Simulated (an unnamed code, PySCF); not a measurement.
The pair A = CH4O (SMILES CO) (first 6 atoms), B = CH4O (SMILES CO); geometry from B3LYP-D3(BJ)/def2-TZVP.
(charge 0, multiplicity 1):
```csv
atom,x (Å),y (Å),z (Å)
C,0.3047,-0.5928,-0.1516
O,-0.6332,0.2390,0.5350
H,0.0647,-1.6530,-0.0359
H,1.2762,-0.4058,0.3010
H,0.3547,-0.3419,-1.2145
H,-1.5125,0.0886,0.1731
C,0.4915,0.4928,3.9203
O,-0.1988,-0.5359,3.2376
H,1.4013,0.8060,3.3928
H,0.7828,0.1021,4.8957
H,-0.1349,1.3790,4.0801
H,-0.4490,-0.2069,2.3593
```

Correlated levels freeze the cores. Rows in 6-31G* carry no dispersion term and start afresh at each structure (6-31G* with six Cartesian d functions).

Run with the unnamed code with Gaussian orbitals; PySCF for 6-31G* rows. Values without a source in brackets are computed.

Total energies (hartree), monomers frozen at their geometry in the pair:

```tsv
structure	HF/6-31G*	MP2/aug-cc-pVDZ	CCSD(T)/aug-cc-pVDZ
AB	-230.0777685	-230.8535055	-230.9210393
A in the pair's basis	-115.0356996	-115.4229072	-115.4567551
B in the pair's basis	-115.0353242	-115.4223373	-115.4561691
A	-115.0344364	-115.4216666	-115.4554417
B	-115.0344044	-115.4215379	-115.4553184
```

**Question.** Work out the interaction energy without and with the counterpoise correction, and the superposition error, for each level.

**Answer.** 
E(AB) − E(A) − E(B), times 627.509 kcal/mol, with the monomers in their own basis and then in the pair's basis:
- HF/6-31G*: -5.60 uncorrected, -4.23 corrected; the monomers gain 1.37 kcal/mol from borrowed functions
- MP2/aug-cc-pVDZ: -6.46 uncorrected, -5.18 corrected; the monomers gain 1.28 kcal/mol from borrowed functions
- CCSD(T)/aug-cc-pVDZ: -6.45 uncorrected, -5.09 corrected; the monomers gain 1.36 kcal/mol from borrowed functions
